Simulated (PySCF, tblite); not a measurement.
# C₅H₈O: changes of charge, part 3 of 3

tblite 0.8.0 and PySCF 2.14.0. Atoms count from 0.

## 16. Changes of charge: wB97X-D3(BJ)/ma-def2-TZVP

This step combines the energies above: geometries from PBE0-D3(BJ)/def2-SVP, zero-point and thermal terms from PBE0-D3(BJ)/def2-SVP.

The job: settings as JSON, then the geometry in Å.

```
{"job": {"kind": "rx", "dirs": [1], "geom": {"xc": "PBE0", "basis": "def2-SVP", "d3": "d3bj", "grid": 1}, "hess": 1, "level": {"xc": "wB97X", "basis": "ma-def2-TZVP", "d3": "d3bj", "solvents": ["acetonitrile"]}}, "charge": 0, "multiplicity": 1}
C      2.159906     0.052371    -0.325574
C      0.810245    -0.350439     0.207745
O      0.685501    -1.154178     1.105044
C     -0.376033     0.292417    -0.430374
C     -1.581507     0.531646     0.450752
C     -1.624157    -0.553589    -0.556991
H      2.220455    -0.163356    -1.404290
H      2.949926    -0.488655     0.209329
H      2.304011     1.138467    -0.208888
H     -0.172697     1.017195    -1.222833
H     -1.459239     0.237998     1.496576
H     -2.155478     1.444513     0.275286
H     -1.532407    -1.579850    -0.191760
H     -2.227913    -0.420657    -1.457764
```

Output (the driver's rows laid out field by field):

```text
ionisation and electron attachment, wB97X-D3(BJ)/ma-def2-TZVP // PBE0-D3(BJ)/def2-SVP

row 1
  change                  oxidation
  charge                  1
  multiplicity            2
  vertical_ev             9.5186
  vertical_s2             0.757
  formula                 C5H8O
  smiles                  CC(=[O+])C1CC1
  kept                    yes
  pieces                  1
  point_group             Cs
  adiabatic_electronic_ev 9.3988
  adiabatic_ev            9.3395
  free_energy_ev          9.3147
  s2                      0.756
  bonds_moved             1 3 1.493 1.447; 3 4 1.512 1.54; 3 5 1.513 1.54; 4 5 1.482 1.463
  spin_on                 2 O 0.834; 0 C 0.137
  charge_moved            2 O 0.44
  vertical_back_ev        9.2123
  relaxation_parent_ev    0.1865
  relaxation_ion_ev       0.1199
  reorganisation_ev       0.3064
  solution                solvent acetonitrile, absolute_potential_v 7.1341, solvation_parent_kj -22.82, solvation_ion_kj -233.21
```

It took 17 min on 1 thread of Arm Neoverse V1, shared host; peak memory 1.3 GiB.

Energy taken up on oxidation, or given off on reduction (eV; adiabatic with zero-point energy):

| change | product | vertical | adiabatic | free energy | reorganisation | ⟨S²⟩ |
| --- | --- | --- | --- | --- | --- | --- |
| oxidation (multiplicity 2) | CC(=[O+])C1CC1 | 9.52 | 9.34 | 9.31 | 0.31 | 0.76 |

On oxidation to multiplicity 2 charge changes most on O2 (+0.44 e); the spin sits on O2 (0.83), C0 (0.14); the bond C1–C3 goes from 1.493 to 1.447 Å; the absolute potential is 7.13 V in acetonitrile.

## 17. Single point (C₅H₈O): wB97X-D3(BJ)/def2-SVPD

Geometry: PBE0-D3(BJ)/def2-SVP.

Settings changed since step 16:

```diff
@@ -1,2 +1,2 @@
-{"job": {"kind": "rx", "dirs": [1], "geom": {"xc": "PBE0", "basis": "def2-SVP", "d3": "d3bj", "grid": 1}, "hess": 1, "level": {"xc": "wB97X", "basis": "ma-def2-TZVP", "d3": "d3bj", "solvents": ["acetonitrile"]}}, "charge": 0, "multiplicity": 1}
+{"job": {"kind": "sp", "xc": "wB97X", "basis": "def2-SVPD", "d3": "d3bj", "grid": 2}, "charge": 0, "multiplicity": 1}
 C      2.159906     0.052371    -0.325574
```

Output:

```text
coarse grid: 11480 points
cycle   1  E = -270.3074609731  dE =  1.115e+00  |g| = 7.828e-01  |ddm| = 5.120e+00
cycle   2  E = -270.1979117234  dE =  1.095e-01  |g| = 1.160e+00  |ddm| = 2.032e+00
cycle   3  E = -270.4431393544  dE = -2.452e-01  |g| = 4.340e-02  |ddm| = 1.302e+00
cycle   4  E = -270.4438179081  dE = -6.786e-04  |g| = 2.270e-02  |ddm| = 1.540e-01
cycle   5  E = -270.4439734358  dE = -1.555e-04  |g| = 6.516e-03  |ddm| = 6.076e-02
cycle   6  E = -270.4439925243  dE = -1.909e-05  |g| = 1.996e-03  |ddm| = 2.229e-02
cycle   7  E = -270.4439949846  dE = -2.460e-06  |g| = 7.220e-04  |ddm| = 9.785e-03
final grid: 110224 points
cycle   8  E = -270.4861759158  dE = -2.033e-05  |g| = 5.738e-03  |ddm| = 9.070e-02
cycle   9  E = -270.4861720973  dE =  3.818e-06  |g| = 7.571e-03  |ddm| = 1.563e-02
cycle  10  E = -270.4861823218  dE = -1.022e-05  |g| = 3.945e-04  |ddm| = 7.152e-03
cycle  11  E = -270.4861823560  dE = -3.413e-08  |g| = 1.665e-04  |ddm| = 1.150e-03
cycle  12  E = -270.4861823644  dE = -8.445e-09  |g| = 2.480e-05  |ddm| = 4.259e-04
converged SCF energy = -270.4861823644
```

Wall time 8.2 s (1 thread of Arm Neoverse V1, shared host); peak memory 0.93 GiB.

## 18. Single point (C5H8O+ (doublet)): wB97X-D3(BJ)/def2-SVPD

Geometry: PBE0-D3(BJ)/def2-SVP, that of another charge or spin state.

Settings changed since step 17:

```diff
@@ -1,2 +1,2 @@
-{"job": {"kind": "sp", "xc": "wB97X", "basis": "def2-SVPD", "d3": "d3bj", "grid": 2}, "charge": 0, "multiplicity": 1}
+{"job": {"kind": "sp", "xc": "wB97X", "basis": "def2-SVPD", "d3": "d3bj", "grid": 2}, "charge": 1, "multiplicity": 2}
 C      2.159906     0.052371    -0.325574
```

Output:

```text
final grid: 110224 points
cycle   1  E = -270.0392806563  dE =  6.211e-03  |g| = 4.865e-01  |ddm| = 1.161e+00
cycle   2  E = -269.9603032517  dE =  7.898e-02  |g| = 6.622e-01  |ddm| = 1.200e+00
cycle   3  E = -270.1291833086  dE = -1.689e-01  |g| = 6.342e-02  |ddm| = 6.571e-01
cycle   4  E = -270.1314827961  dE = -2.299e-03  |g| = 2.114e-02  |ddm| = 1.494e-01
cycle   5  E = -270.1322167242  dE = -7.339e-04  |g| = 1.244e-02  |ddm| = 6.237e-02
cycle   6  E = -270.1325712166  dE = -3.545e-04  |g| = 8.177e-03  |ddm| = 3.976e-02
cycle   7  E = -270.1329590103  dE = -3.878e-04  |g| = 2.638e-03  |ddm| = 8.257e-02
cycle   8  E = -270.1330074140  dE = -4.840e-05  |g| = 1.152e-03  |ddm| = 3.400e-02
cycle   9  E = -270.1330123237  dE = -4.910e-06  |g| = 5.322e-04  |ddm| = 9.704e-03
cycle  10  E = -270.1330133107  dE = -9.870e-07  |g| = 2.088e-04  |ddm| = 4.804e-03
cycle  11  E = -270.1330134259  dE = -1.152e-07  |g| = 6.679e-05  |ddm| = 1.032e-03
cycle  12  E = -270.1330134402  dE = -1.430e-08  |g| = 4.155e-05  |ddm| = 3.240e-04
cycle  13  E = -270.1330134443  dE = -4.100e-09  |g| = 1.676e-05  |ddm| = 3.242e-04
converged SCF energy = -270.1330134443
```

It took 20 s on 1 thread of Arm Neoverse V1, shared host; peak memory 1 GiB.

## 19. Single point (C₅H₈O): wB97X-D3(BJ)/def2-SVPD

Geometry: PBE0-D3(BJ)/def2-SVP, that of another charge or spin state.

The job: settings as JSON, then the geometry in Å.

```
{"job": {"kind": "sp", "xc": "wB97X", "basis": "def2-SVPD", "d3": "d3bj", "grid": 2}, "charge": 0, "multiplicity": 1}
C      2.182452     0.144127    -0.371959
C      0.819594    -0.303747     0.123146
O      0.846539    -1.172181     0.984603
C     -0.394688     0.276609    -0.408925
C     -1.615050     0.426770     0.518642
C     -1.653540    -0.603192    -0.520288
H      2.195839    -0.054504    -1.456210
H      2.997918    -0.383994     0.135214
H      2.236638     1.229393    -0.187113
H     -0.211201     1.037649    -1.170465
H     -1.477585     0.127217     1.561169
H     -2.157409     1.364587     0.372603
H     -1.544941    -1.653071    -0.235028
H     -2.224727    -0.427524    -1.435615
```

Output:

```text
coarse grid: 11480 points
cycle   1  E = -270.2913711186  dE =  1.109e+00  |g| = 8.058e-01  |ddm| = 5.148e+00
cycle   2  E = -270.1649162323  dE =  1.265e-01  |g| = 1.213e+00  |ddm| = 2.382e+00
cycle   3  E = -270.4367131417  dE = -2.718e-01  |g| = 4.380e-02  |ddm| = 1.569e+00
cycle   4  E = -270.4374331565  dE = -7.200e-04  |g| = 2.292e-02  |ddm| = 1.695e-01
cycle   5  E = -270.4375958910  dE = -1.627e-04  |g| = 7.315e-03  |ddm| = 6.730e-02
cycle   6  E = -270.4376190711  dE = -2.318e-05  |g| = 2.231e-03  |ddm| = 2.676e-02
cycle   7  E = -270.4376221581  dE = -3.087e-06  |g| = 9.411e-04  |ddm| = 1.125e-02
final grid: 110224 points
cycle   8  E = -270.4792426953  dE = -1.998e-05  |g| = 5.992e-03  |ddm| = 9.227e-02
cycle   9  E = -270.4792385780  dE =  4.117e-06  |g| = 7.895e-03  |ddm| = 1.688e-02
cycle  10  E = -270.4792497633  dE = -1.119e-05  |g| = 4.659e-04  |ddm| = 8.063e-03
cycle  11  E = -270.4792498112  dE = -4.792e-08  |g| = 1.713e-04  |ddm| = 1.219e-03
cycle  12  E = -270.4792498209  dE = -9.676e-09  |g| = 3.060e-05  |ddm| = 4.652e-04
converged SCF energy = -270.4792498209
```

Wall time 8.2 s (1 thread of Arm Neoverse V1, shared host); peak memory 0.92 GiB.

## 20. Single point (C₅H₈O+ (doublet), CC(=[O+])C1CC1): wB97X-D3(BJ)/def2-SVPD

Geometry: PBE0-D3(BJ)/def2-SVP.

Settings changed since step 19:

```diff
@@ -1,2 +1,2 @@
-{"job": {"kind": "sp", "xc": "wB97X", "basis": "def2-SVPD", "d3": "d3bj", "grid": 2}, "charge": 0, "multiplicity": 1}
+{"job": {"kind": "sp", "xc": "wB97X", "basis": "def2-SVPD", "d3": "d3bj", "grid": 2}, "charge": 1, "multiplicity": 2}
 C      2.182452     0.144127    -0.371959
```

Output:

```text
final grid: 110224 points
cycle   1  E = -270.0348368170  dE =  4.413e-03  |g| = 5.098e-01  |ddm| = 1.202e+00
cycle   2  E = -269.9595476007  dE =  7.529e-02  |g| = 6.707e-01  |ddm| = 1.232e+00
cycle   3  E = -270.1338098563  dE = -1.743e-01  |g| = 6.096e-02  |ddm| = 6.874e-01
cycle   4  E = -270.1360782331  dE = -2.268e-03  |g| = 2.281e-02  |ddm| = 1.454e-01
cycle   5  E = -270.1368332065  dE = -7.550e-04  |g| = 1.088e-02  |ddm| = 6.281e-02
cycle   6  E = -270.1371144746  dE = -2.813e-04  |g| = 6.269e-03  |ddm| = 3.456e-02
cycle   7  E = -270.1372856946  dE = -1.712e-04  |g| = 1.441e-03  |ddm| = 5.173e-02
cycle   8  E = -270.1372925894  dE = -6.895e-06  |g| = 7.126e-04  |ddm| = 1.095e-02
cycle   9  E = -270.1372936122  dE = -1.023e-06  |g| = 3.033e-04  |ddm| = 3.482e-03
cycle  10  E = -270.1372938388  dE = -2.266e-07  |g| = 1.174e-04  |ddm| = 1.718e-03
cycle  11  E = -270.1372938761  dE = -3.734e-08  |g| = 3.957e-05  |ddm| = 5.692e-04
cycle  12  E = -270.1372938800  dE = -3.935e-09  |g| = 2.293e-05  |ddm| = 1.698e-04
converged SCF energy = -270.1372938800
```

Wall time 19 s (1 thread of Arm Neoverse V1, shared host); peak memory 1 GiB.

## 21. Single point (C5H8O): wB97X-D3(BJ)/def2-SVPD in acetonitrile

Geometry: PBE0-D3(BJ)/def2-SVP.

The job: settings as JSON, then the geometry in Å.

```
{"job": {"kind": "sp", "xc": "wB97X", "basis": "def2-SVPD", "d3": "d3bj", "grid": 2, "solvent": "acetonitrile"}, "charge": 0, "multiplicity": 1}
C      2.159906     0.052371    -0.325574
C      0.810245    -0.350439     0.207745
O      0.685501    -1.154178     1.105044
C     -0.376033     0.292417    -0.430374
C     -1.581507     0.531646     0.450752
C     -1.624157    -0.553589    -0.556991
H      2.220455    -0.163356    -1.404290
H      2.949926    -0.488655     0.209329
H      2.304011     1.138467    -0.208888
H     -0.172697     1.017195    -1.222833
H     -1.459239     0.237998     1.496576
H     -2.155478     1.444513     0.275286
H     -1.532407    -1.579850    -0.191760
H     -2.227913    -0.420657    -1.457764
```

Output:

```text
final grid: 110224 points
cycle   1  E = -270.4944505680  dE = -1.207e-03  |g| = 3.504e-02  |ddm| = 2.199e-01
cycle   2  E = -270.4944726071  dE = -2.204e-05  |g| = 3.939e-02  |ddm| = 1.065e-01
cycle   3  E = -270.4947572773  dE = -2.847e-04  |g| = 4.654e-03  |ddm| = 3.950e-02
cycle   4  E = -270.4947696440  dE = -1.237e-05  |g| = 1.153e-03  |ddm| = 2.123e-02
cycle   5  E = -270.4947704713  dE = -8.273e-07  |g| = 3.777e-04  |ddm| = 4.953e-03
cycle   6  E = -270.4947705405  dE = -6.920e-08  |g| = 1.049e-04  |ddm| = 1.216e-03
cycle   7  E = -270.4947705497  dE = -9.220e-09  |g| = 4.029e-05  |ddm| = 6.140e-04
converged SCF energy = -270.4947705497
```

Wall time 8.2 s (1 thread of Arm Neoverse V1, shared host); peak memory 1 GiB.

## 22. Single point (C₅H₈O+ (doublet), CC(=[O+])C1CC1): wB97X-D3(BJ)/def2-SVPD in acetonitrile

Geometry: PBE0-D3(BJ)/def2-SVP.

The job: settings as JSON, then the geometry in Å.

```
{"job": {"kind": "sp", "xc": "wB97X", "basis": "def2-SVPD", "d3": "d3bj", "grid": 2, "solvent": "acetonitrile"}, "charge": 1, "multiplicity": 2}
C      2.182452     0.144127    -0.371959
C      0.819594    -0.303747     0.123146
O      0.846539    -1.172181     0.984603
C     -0.394688     0.276609    -0.408925
C     -1.615050     0.426770     0.518642
C     -1.653540    -0.603192    -0.520288
H      2.195839    -0.054504    -1.456210
H      2.997918    -0.383994     0.135214
H      2.236638     1.229393    -0.187113
H     -0.211201     1.037649    -1.170465
H     -1.477585     0.127217     1.561169
H     -2.157409     1.364587     0.372603
H     -1.544941    -1.653071    -0.235028
H     -2.224727    -0.427524    -1.435615
```

Output:

```text
final grid: 110224 points
cycle   1  E = -270.2257959244  dE = -6.997e-04  |g| = 1.652e-02  |ddm| = 2.491e-01
cycle   2  E = -270.2258285101  dE = -3.259e-05  |g| = 1.684e-02  |ddm| = 7.204e-02
cycle   3  E = -270.2259444462  dE = -1.159e-04  |g| = 2.360e-03  |ddm| = 2.165e-02
cycle   4  E = -270.2259487153  dE = -4.269e-06  |g| = 1.035e-03  |ddm| = 8.843e-03
cycle   5  E = -270.2259498287  dE = -1.113e-06  |g| = 2.365e-04  |ddm| = 5.066e-03
cycle   6  E = -270.2259499549  dE = -1.262e-07  |g| = 1.251e-04  |ddm| = 1.119e-03
cycle   7  E = -270.2259499982  dE = -4.328e-08  |g| = 4.931e-05  |ddm| = 6.688e-04
cycle   8  E = -270.2259500069  dE = -8.691e-09  |g| = 2.137e-05  |ddm| = 2.271e-04
converged SCF energy = -270.2259500069
```

It took 14 s on 1 thread of Arm Neoverse V1, shared host; peak memory 1 GiB.

## 23. Changes of charge: wB97X-D3(BJ)/def2-SVPD

This step combines the energies above: geometries from PBE0-D3(BJ)/def2-SVP, zero-point and thermal terms from PBE0-D3(BJ)/def2-SVP.

The job: settings as JSON, then the geometry in Å.

```
{"job": {"kind": "rx", "dirs": [1], "geom": {"xc": "PBE0", "basis": "def2-SVP", "d3": "d3bj", "grid": 1}, "hess": 1, "level": {"xc": "wB97X", "basis": "def2-SVPD", "d3": "d3bj", "solvents": ["acetonitrile"]}}, "charge": 0, "multiplicity": 1}
C      2.159906     0.052371    -0.325574
C      0.810245    -0.350439     0.207745
O      0.685501    -1.154178     1.105044
C     -0.376033     0.292417    -0.430374
C     -1.581507     0.531646     0.450752
C     -1.624157    -0.553589    -0.556991
H      2.220455    -0.163356    -1.404290
H      2.949926    -0.488655     0.209329
H      2.304011     1.138467    -0.208888
H     -0.172697     1.017195    -1.222833
H     -1.459239     0.237998     1.496576
H     -2.155478     1.444513     0.275286
H     -1.532407    -1.579850    -0.191760
H     -2.227913    -0.420657    -1.457764
```

Output (the driver's rows laid out field by field):

```text
ionisation and electron attachment, wB97X-D3(BJ)/def2-SVPD // PBE0-D3(BJ)/def2-SVP

row 1
  change                  oxidation
  charge                  1
  multiplicity            2
  vertical_ev             9.6102
  vertical_s2             0.757
  formula                 C5H8O
  smiles                  CC(=[O+])C1CC1
  kept                    yes
  pieces                  1
  point_group             Cs
  adiabatic_electronic_ev 9.4937
  adiabatic_ev            9.4345
  free_energy_ev          9.4097
  s2                      0.756
  bonds_moved             1 3 1.493 1.447; 3 4 1.512 1.54; 3 5 1.513 1.54; 4 5 1.482 1.463
  spin_on                 2 O 0.837; 0 C 0.136
  charge_moved            2 O 0.442
  vertical_back_ev        9.3051
  relaxation_parent_ev    0.1886
  relaxation_ion_ev       0.1165
  reorganisation_ev       0.3051
  solution                solvent acetonitrile, absolute_potential_v 7.2309, solvation_parent_kj -22.55, solvation_ion_kj -232.77
```

Run time: 78 s. Hardware: 1 thread of Arm Neoverse V1, shared host; peak memory 1 GiB.

Energy taken up on oxidation, or given off on reduction (eV; adiabatic with zero-point energy):

| change | product | vertical | adiabatic | free energy | reorganisation | ⟨S²⟩ |
| --- | --- | --- | --- | --- | --- | --- |
| oxidation (multiplicity 2) | CC(=[O+])C1CC1 | 9.61 | 9.43 | 9.41 | 0.31 | 0.76 |

On oxidation to multiplicity 2 charge changes most on O2 (+0.44 e); the spin sits on O2 (0.84), C0 (0.14); the bond C1–C3 goes from 1.493 to 1.447 Å; the absolute potential is 7.23 V in acetonitrile.

## 24. Summary of results

The summary covers parts 1 to 3.

| quantity | value |
| --- | --- |
| strongest single infrared mode (GFN2-xTB) | 1753 cm⁻¹, 289 km/mol |
| zero-point energy (GFN2-xTB) | 73.3 kcal/mol |
| point group | Cs |
| rotational constants (main isotopes) | 7.24, 2.64, 2.31 GHz |
| ionisation energy (wB97X-D3(BJ)/ma-def2-TZVP) | vertical 9.52 eV, adiabatic 9.34 eV |
| ionisation energy (wB97X-D3(BJ)/def2-SVPD) | vertical 9.61 eV, adiabatic 9.43 eV |

In words: All 36 modes are real, so the xTB geometry is a minimum. The strongest single mode, at 1753 cm⁻¹, moves mainly C1 and O2. Unscaled tight-binding wavenumbers are off by several per cent, some by more. Its intensities can rank the bands wrongly. Over 3 steps the energy fell by 0.037 eV; of the close pairs, C5–H12 changed most, 1.079 to 1.093 Å (PBE0/def2-SVP). At wB97X-D3(BJ)/ma-def2-TZVP, relaxation with the zero-point term after oxidation moves the energy taken up from 9.52 eV (vertical) to 9.34 eV (adiabatic, with zero-point energy).
